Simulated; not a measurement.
# C3H4OS, SMILES C#CS(C)=O: a ladder of methods at one geometry

Computed with the Python package of the program (0.2.0).

Run as a notebook:

**Cell 1**
```python
from pathlib import Path

import dft as az
from ase import Atoms
import numpy as np
```

**Cell 2**
```python
BASIS_SET = "cc-pVDZ"
```

**Cell 3**
```python
atoms = Atoms(["C", "C", "S", "C", "O", "H", "H", "H", "H"], positions=[
    [-2.0724, 0.1322, 0.8691],
    [-1.1688, 0.4668, 0.1909],
    [0.2326, 0.9176, -0.8254],
    [1.2269, -0.6225, -0.5237],
    [0.7523, 1.9018, 0.1856],
    [-2.9666, -0.0522, 1.4549],
    [1.2762, -0.8195, 0.5562],
    [0.6553, -1.439, -1.0061],
    [2.1531, -0.5313, -0.9185],
])
mol = az.Crystal.molecule_from_ase(atoms)
```

**Cell 4**
```python
job = mol.calculation().basis(gaussian=BASIS_SET)

print("functional    E (Ha)        dipole (D)   HOMO (eV)  LUMO (eV)")
for name in ["lda", "b3lyp", "hf", "cam_b3lyp", "pbe0"]:
    summary = job.functional(name).forces().orbitals().run(threads=1, pin="off", runs_dir="runs").report
    lines = Path(summary["orbitals_path"]).read_text().splitlines()
    field_of = lambda key: [line.split("=")[1].strip() for line in lines if line.startswith(key)]
    orbitals = [(27.211386 * float(e), s, float(n)) for e, s, n in zip(field_of("Ene="), field_of("Spin="), field_of("Occup="))]
    homo = max(e for e, _, n in orbitals if n > 0.5)
    lumo = min(e for e, _, n in orbitals if n < 0.5)
    dipole = 4.803205 * np.linalg.norm(summary["charge_distribution"]["dipole_moment_e_ang"])
    print(f"{name:10s} {summary['free_energy_ev'] / 27.211386246:14.6f} {dipole:9.3f} {homo:11.3f} {lumo:10.3f}")
```
Output:
```text
functional    E (Ha)        dipole (D)   HOMO (eV)  LUMO (eV)
lda           -586.972424     3.278      -5.412     -1.649
b3lyp         -589.991465     3.482      -6.466     -0.628
hf            -588.154102     4.265     -10.299      3.579
cam_b3lyp     -589.884646     3.627      -8.066      0.817
pbe0          -589.615134     3.553      -6.776     -0.451
```

What to keep in mind:
- Total energies depend on the basis set; only differences at equal settings carry meaning.
- The geometry is a force-field or estimated start, not a minimum of this method, and the basis set is short of its limit. A lower total doesn't mark the better method: functionals have no common bound, and MP2 and coupled cluster aren't variational.
- b3lyp holds the VWN-RPA fit, as in Gaussian; the form of ORCA and Turbomole is b3lyp5.
- Levels such as HOMO and LUMO are orbital energies: with these approximate functionals they aren't the ionisation energy and electron affinity, and their gap isn't the fundamental gap.
- For Al to Cl the sets with a tight d function, cc-pV(X+d)Z, are usual.
- The whole script took 14 s on 1 thread of Arm Neoverse V2 (shared host), peak memory 0.27 GiB.
